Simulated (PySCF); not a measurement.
Compound: C₅H₂N (charge +1).
SMILES: `C#CC#CC#[NH+]`

Level: PBE0/pcSseg-1 in PySCF, non-relativistic, on one gas-phase PBE0-D3(BJ)/def2-SVP geometry that isn't relaxed in the solvent. The solvent is an IEF-PCM continuum (van der Waals radii × 1.2). Only the electrostatic response of the medium enters.

| run | E − E(gas) (kcal/mol) | HOMO (eV) | HOMO–LUMO gap (eV) |
| --- | --- | --- | --- |
| gas | 0.00 | -13.28 | 5.13 |
| P | -48.66 | -9.60 | 5.24 |
| Q | -53.62 | -9.26 | 5.26 |

Q: The runs were made in acetone and tetrahydrofuran. Which run belongs to which solvent?

A: P = tetrahydrofuran, Q = acetone. The dielectric constants are 7.426 (tetrahydrofuran), 20.49 (acetone), and the energy falls further as ε rises. In this model the ground state sees the solvent through ε alone.

Q: How constant is the ratio of the lowering to 1 − 1/ε?

A: 
```csv
solvent,1 − 1/ε,E − E(gas) (kcal/mol),ratio (kcal/mol),polarisation term (kcal/mol)
tetrahydrofuran,0.865,-48.66,-56.2,-49.50
acetone,0.951,-53.62,-56.4,-54.75
```

The ratio changes by +0.2 % in size from tetrahydrofuran to acetone. The polarisation term is half the interaction of the solute with the induced surface charges.

Run times: 3 timed runs behind this (PBE0/pcSseg-1 NMR shielding; inputs of 8 atoms) needed 4.5 to 5.5 s of wall time each, on one thread of Arm Neoverse V2. The hosts were shared, so the times are rough.
